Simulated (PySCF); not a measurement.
Lewis adducts of Al(Cl)3. Gas-phase values, no solvent. One relaxed conformer stands for each flexible species; it need not be the lowest. Strings in code marks are SMILES.

The four lowest singlet excitations (Tamm–Dancoff). These are TPSSh-D3(BJ)/def2-TZVP // PBE0-D3(BJ)/def2-SVP (PySCF) values and carry that method's errors. Excitations are Tamm–Dancoff values on a coarser integration grid. The basis has no diffuse functions, so Rydberg states are missing or too high.

| state | energy (eV) | wavelength (nm) | oscillator strength |
|---|---|---|---|
| S1 | 5.83 | 213 | 0.049 |
| S2 | 7.16 | 173 | 0.003 |
| S3 | 7.16 | 173 | 0.003 |
| S4 | 7.46 | 166 | 0.027 |

Q: Which member gives these states?
A) `COC`
B) [Al(Cl)3(N(CH3)3)]
C) `CO`
D) `CN(C)C`

A: D, `CN(C)C`
